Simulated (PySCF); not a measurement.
Splitting trees

Molfile (atoms numbered from 1):
```
C6H12
     RDKit          3D

 18 17  0  0  0  0  0  0  0  0999 V2000
   -2.7575   -0.3153    0.1808 C   0  0  0  0  0  0  0  0  0  0  0  0
   -1.7095    0.4921    0.3505 C   0  0  0  0  0  0  0  0  0  0  0  0
   -0.5052    0.5578   -0.5328 C   0  0  0  0  0  0  0  0  0  0  0  0
    0.8198    0.2896    0.1966 C   0  0  0  0  0  0  0  0  0  0  0  0
    0.8555   -1.1095    0.7999 C   0  0  0  0  0  0  0  0  0  0  0  0
    2.0028    0.5204   -0.7346 C   0  0  0  0  0  0  0  0  0  0  0  0
   -2.8045   -1.0167   -0.6588 H   0  0  0  0  0  0  0  0  0  0  0  0
   -3.6071   -0.3054    0.8691 H   0  0  0  0  0  0  0  0  0  0  0  0
   -1.7056    1.1762    1.2102 H   0  0  0  0  0  0  0  0  0  0  0  0
   -0.6147   -0.1544   -1.3698 H   0  0  0  0  0  0  0  0  0  0  0  0
   -0.4532    1.5651   -0.9857 H   0  0  0  0  0  0  0  0  0  0  0  0
    0.8927    1.0201    1.0250 H   0  0  0  0  0  0  0  0  0  0  0  0
    1.7997   -1.2883    1.3365 H   0  0  0  0  0  0  0  0  0  0  0  0
    0.7701   -1.8751    0.0103 H   0  0  0  0  0  0  0  0  0  0  0  0
    0.0251   -1.2691    1.5038 H   0  0  0  0  0  0  0  0  0  0  0  0
    1.9988    1.5408   -1.1493 H   0  0  0  0  0  0  0  0  0  0  0  0
    2.9602    0.3729   -0.2113 H   0  0  0  0  0  0  0  0  0  0  0  0
    1.9762   -0.1840   -1.5828 H   0  0  0  0  0  0  0  0  0  0  0  0
  1  2  2  0
  2  3  1  0
  3  4  1  0
  4  5  1  0
  4  6  1  0
  1  7  1  0
  1  8  1  0
  2  9  1  0
  3 10  1  0
  3 11  1  0
  4 12  1  0
  5 13  1  0
  5 14  1  0
  5 15  1  0
  6 16  1  0
  6 17  1  0
  6 18  1  0
M  END
```

- B97-2/pcSseg-1 with gauge-including orbitals
- structure optimised with PBE0-D3(BJ)/def2-SVP
- B3LYP/pcJ-1 coupling constants (without the spin–dipole term)
- program: PySCF 2.14
- averaged over atoms made equivalent by symmetry, fast rotation or ring inversion, in vacuum, relativity neglected, single conformer

δ = σ(ref) − σ, references computed at the same level: TMS for ¹H (σref 31.38).

Spectrometer: 400 MHz for ¹H. First-order analysis; couplings under 1 Hz (under 4 Hz in carbon signals) are ignored, and nearly equal couplings are merged; the smaller ones broaden or split the lines further.

Problem. What pattern does H12 show (¹H)?

Solution. A septet of triplets at δ 1.36: 7.4 Hz to H13/H14/H15/H16/H17/H18 (6 × ¹H, 3 bonds away), 6.5 Hz to H10/H11 (2 × ¹H, 3 bonds away). Lines in Hz from the centre (relative intensity): +28.7 (1), +22.2 (2), +21.3 (6), +15.7 (1), +14.8 (12), +13.9 (15), +8.3 (6), +7.4 (30), +6.5 (20), +0.9 (15), +0.0 (40), -0.9 (15), -6.5 (20), -7.4 (30), -8.3 (6), -13.9 (15), -14.8 (12), -15.7 (1), -21.3 (6), -22.2 (2), -28.7 (1). The outer lines are 57.4 Hz apart, the sum of the couplings kept, or 0.143 ppm at this field.

Problem. What pattern does H10/H11 show (¹H)?

Solution. A doublet of doublets of triplets at δ 1.84: 8.4 Hz to H9 (1 × ¹H, 3 bonds away), 6.5 Hz to H12 (1 × ¹H, 3 bonds away), 1.7 Hz to H7 and H8 (2 × ¹H, 4 bonds away). Lines in Hz from the centre (relative intensity): +9.2 (1), +7.5 (2), +5.8 (1), +2.6 (1), +0.9 (2), +0.8 (1), -0.8 (1), -0.9 (2), -2.6 (1), -5.8 (1), -7.5 (2), -9.2 (1). The outer lines are 18.3 Hz apart, the sum of the couplings kept, or 0.046 ppm at this field.

Problem. What pattern does H13/H14/H15/H16/H17/H18 show (¹H)?

Solution. A doublet at δ 0.91: 7.4 Hz to H12 (1 × ¹H, 3 bonds away). Lines in Hz from the centre (relative intensity): +3.7 (1), -3.7 (1). The outer lines are 7.4 Hz apart, the sum of the couplings kept, or 0.019 ppm at this field.

Unscaled 3J(H,H) at this level run about 10 % above measured values. Couplings across =CH–CH2 type bonds come from one rotamer and its mirror image, and can be 1–2 Hz further off. Chain 3J(H,H) values assume equally populated staggered rotamers: (2 J gauche + J anti)/3.

Wall-clock times with 18 atoms in the input: B97-2/pcSseg-1 NMR shielding, 16 s; B3LYP/pcJ-1 indirect spin-spin coupling, 92 s. They ran on one thread of Arm Neoverse V1. The times give a sense of scale, and aren't a controlled comparison. The hosts were shared with other jobs, which can slow a run.
